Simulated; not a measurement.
Harmonic frequencies (cm⁻¹) at PBE0-D4/def2-TZVP from the program: 204, 385, 555, 659, 706, 746, 813, 910, 1016, 1042, 1066, 1130, 1146, 1235, 1331, 1405, 1417, 1537, 1787, 3037, 3100, 3202, 3299, 3605.

Problem. Which molecule is it?
A. `C=C1NCO1`
B. `COC#CN`
C. `CC1=C(O)N1`
D. `N/C=C/C=O`

Solution. A.

Wall-clock times of runs on species here: PBE0-D4/def2-TZVP vibrational analysis (4 runs), 64 s to 2.6 min each. They ran on 2 threads of AMD EPYC 9R45 or Arm Neoverse V2. Shared hosts; development build.
